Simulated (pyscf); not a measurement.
Elementary routes open to Cl–SnH(Cl)–Cl + water (H₂O) in the gas phase (singlet surface):
A. HO–Sn(Cl)(Cl)–Cl + hydrogen (H₂) (H–Sn, H–O broken; O–Sn, H–H formed)
B. hydrogen chloride (HCl) + HO–SnH(Cl)–Cl (Cl–Sn, H–O broken; Cl–H, O–Sn formed)

Optimised with ωB97X-D3(BJ)/def2-SVP in PySCF.

Question: Rank the routes by free-energy barrier at 600 K, lowest first, for ωB97M-D3(BJ)/def2-TZVP energies (ideal gas, 1 atm, RRHO with modes under 100 cm⁻¹ raised to 100, one conformer, R ln 2 for chiral ones without a mode under 150 cm⁻¹).

Answer: B (33.0 kcal/mol), A (51.6 kcal/mol)

Route B is the fastest of these, ahead of the next by 18.6 kcal/mol. The most stable products are those of A (ΔG = 0.0 kcal/mol), whose barrier is 18.6 kcal/mol higher: the kinetic and the thermodynamic product differ. At 1200 K B is still the fastest. A: On the reactant side the descent ends in a bound adduct (not fully relaxed), 10.4 kcal/mol under the separated species and 42.4 kcal/mol under the saddle at ωB97X-D3(BJ)/def2-TZVP. B: On the reactant side the descent ends in an adduct with a O–Sn contact (not fully relaxed), 6.3 kcal/mol under the separated species and 20.9 kcal/mol under the saddle at ωB97X-D3(BJ)/def2-TZVP. On the product side the descent ends in a complex, 6.5 kcal/mol under the separated species and 5.3 kcal/mol under the saddle at ωB97X-D3(BJ)/def2-TZVP. Only these routes are compared; each barrier is that of the saddle found, and lower ones may exist. Elements past Kr carry the def2 core potentials, without spin-orbit coupling.
